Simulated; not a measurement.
**Width of the whole s-p valence band of cubic BN at several levels of theory**

No measured width is used here.

Task: Put these levels in order of the width of the whole s-p valence band that they give for cubic BN, smallest first: LDA, PBE-D3(BJ), r²SCAN0.

Result: LDA (20.07 eV), PBE-D3(BJ) (20.31 eV), r²SCAN0 (22.80 eV)

Widths are read from band energies on the run's k points.  LDA and r²SCAN0 are at the measured cell (5.91 Å³/atom), PBE-D3(BJ) at its own equilibrium cell (5.86 Å³/atom). Compression widens the bands, so part of the small difference between LDA and PBE-D3(BJ) comes from the cell. K meshes differ between the levels. The program's density-functional and Hartree–Fock values are scalar-relativistic unless marked +SOC, with PAW data made under PBE.
